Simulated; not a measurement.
The input, for the program:

```yaml
crystal:
  periodic: [false, false, false]
  atoms:
    - {symbol: Ge, position_ang: [0.001694, 0.015630, 0.300407]}
    - {symbol: N, position_ang: [0.000861, -0.141423, -1.574381]}
    - {symbol: H, position_ang: [0.048825, 1.508618, 0.772001]}
    - {symbol: H, position_ang: [1.203801, -0.739982, 0.763867]}
    - {symbol: H, position_ang: [-1.354089, -0.723802, 0.712378]}
    - {symbol: H, position_ang: [-0.032625, 0.794000, -2.019751]}
basis:
  gaussian: {orbitals: cc-pVDZ, point_charges: [{charge: -0.50, position_ang: [5.365, 0.364, -0.874]}]}
magnetization: {spin_polarized: false, initial_magnetization: 1}
correlation: {method: CCSDT(Q), electrons: outside_noble_gas}
```

```sh
$ dft run in.yaml --threads 1 --pin off --events-out ev --progress --plain --max-ram 2393MiB
```

Q: What does the program do with this input?

A: Refused. The input was made wrong on purpose (a method name that the input doesn't accept), so the run isn't a sound calculation of what was asked.
```
Error: YAML parse error: error: line 13 column 23: unknown variant `CCSDT(Q)`, expected one of mp2, rpa, ccsd, ccsd_t, bccd, bccd_t, ccsdt, ccsdt_q, ccsdt_q_b, ccsdtq, fci, sc_nevpt2, fic_nevpt4_sd, fic_mrcisd_q, fic_mrcisd_q_relaxed
  --> <input>:13:23
   |
11 |   gaussian: {orbitals: cc-pVDZ, point_charges: [{charge: -0.50, position_ang: [5.365, 0…
12 | magnetization: {spin_polarized: false, initial_magnetization: 1}
13 | correlation: {method: CCSDT(Q), electrons: outside_noble_gas}
   |                       ^ unknown variant `CCSDT(Q)`, expected one of mp2, rpa, ccsd, ccsd_t, bccd, bccd_t, ccsdt, ccsdt_q, ccsdt_q_b, ccsdtq, fci, sc_nevpt2, fic_nevpt4_sd, fic_mrcisd_q, fic_mrcisd_q_relaxed
```

Timing: the CCSD(T)/cc-pVDZ run behind this (6 atoms in its input) lasted 0.03 s of wall time on one thread of AMD EPYC 7R43. The host was shared, and the program was a development build.
